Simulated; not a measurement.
Reaction (substitution at a C–C bond): `NCCS` + `O=CO` → `NCOC=O` + CH₃SH

Computed with an electronic-structure code on PBE0-D4/def2-TZVP structures; ΔE is electronic, products minus reactants. CBS: MP2 limit from def2 TZ/QZ plus the TZ coupled-cluster correction, frozen cores. This one scheme is used for every species. Functionals use def2-TZVPP. One conformer a species, not always the lowest.

```csv
level,ΔE (kJ/mol)
r2SCAN-D4,13.6
r2SCANh-D4,14.9
r2SCAN0-D4,16.6
B2PLYP,13.4
BHLYP,10.1
CAM-B3LYP,9.6
CCSD(T)/def2-TZVPP,19.4
HF/def2-QZVPP,5.8
```

(1) What does CCSD(T)/CBS give? (An estimate is asked.)

(2) What do rigid-rotor, harmonic-oscillator terms from PBE0-D4/def2-TZVP frequencies (298.15 K, 1 bar) make of the CCSD(T)/CBS value? (Best estimate.)

Largest T1 diagnostic among the species: 0.016.

## Answers

(1) The calculation gave: +21.4 kJ/mol. The listed levels differ from it by -7.8, -6.5, -4.8, -8.0, -11.3, -11.8, -2.0, -15.6 kJ/mol.

(2) Computed: ΔZPE = -2.3 kJ/mol, ΔH = +20.1 kJ/mol, ΔS = 9 J/(mol·K), ΔG = +17.5 kJ/mol.

From BLYP to BHLYP (50 % exact exchange), in def2-TZVPP and without D4, ΔE moves by +4.2 kJ/mol. At CCSD(T), def2-SVP lies −4.1 kJ/mol from the extrapolated value and def2-TZVPP −2.1 kJ/mol. In def2-TZVPP, CCSD(T) changes the Hartree–Fock value by +13.3 kJ/mol (the triples alone add +0.5 kJ/mol) and MP2 changes it by +18.3 kJ/mol.

CCSD(T)/CBS has its own doubt, a few kJ/mol and more with outer-core shells, so smaller differences from it don't rank the levels.

Wall times of runs on species here (5 to 11 atoms): PBE0-D4/def2-TZVPP single point (4 runs), 0.35 to 3.3 s each; r2SCANh-D4/def2-TZVPP single point (4 runs), 0.65 to 4.8 s each; MP2/def2-QZVPP single point (2 runs), 19 to 24 s each; CCSD(T)/def2-QZVPP single point (2 runs), 14 s to 8 min each. They ran on 2 to 4 threads of various AMD EPYC and Intel Xeon processors. The hosts were shared, so the times are rough. The program was a development build.
